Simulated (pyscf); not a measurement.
A first-order saddle from PySCF, ωB97X-D3(BJ)/def2-SVP:

```xyz
9

Cl     0.8980    -0.4703     1.1369
Nb    -1.4077     0.3331    -0.0445
Cl    -1.4940    -1.8299    -0.7848
Cl    -3.1486     1.0292    -1.2824
Cl    -2.3494    -0.1097     1.9667
Cl    -0.8111     2.4854     0.6041
O      0.2069     0.5065    -1.2583
H      0.9546    -0.0284    -0.2296
H      0.5034     1.4138    -1.4271
```
Charge 0, spin multiplicity 1.

Surface: singlet, charge 0. Lowest wavenumbers (cm⁻¹): 742i, 69, 99, 105, 150.

### Question
Which two sides does it connect, and which bonds change?

### Answer
Cl–Nb(Cl)(Cl)(Cl)–Cl + water (H₂O) ⇌ hydrogen chloride (HCl) + HO–Nb(Cl)(Cl)(Cl)–Cl, a four-centre exchange read from left to right: Cl–Nb, H–O broken and Cl–H, Nb–O formed. At ωB97M-D3(BJ)/def2-TZVP it lies +0.19 eV from the left side and +0.23 eV from the right (each side as separated species at their lowest minima found). On the reactant side the descent ends in an adduct with a Nb–O contact, 0.84 eV under the separated species and 1.00 eV under the saddle at ωB97X-D3(BJ)/def2-TZVP. On the product side the descent ends in an adduct with a Cl–Nb contact (not fully relaxed), 0.29 eV under the separated species and 0.35 eV under the saddle at ωB97X-D3(BJ)/def2-TZVP. What is counted as formed (Nb–O) is already present as a longer contact in the reactant adduct; forming that adduct is a step of its own. What is counted as broken (Cl–Nb) persists as a longer contact in the product adduct; parting that adduct is a step of its own. One saddle was located; it need not be the lowest between these sides. Elements past Kr carry the def2 core potentials, without spin-orbit coupling.
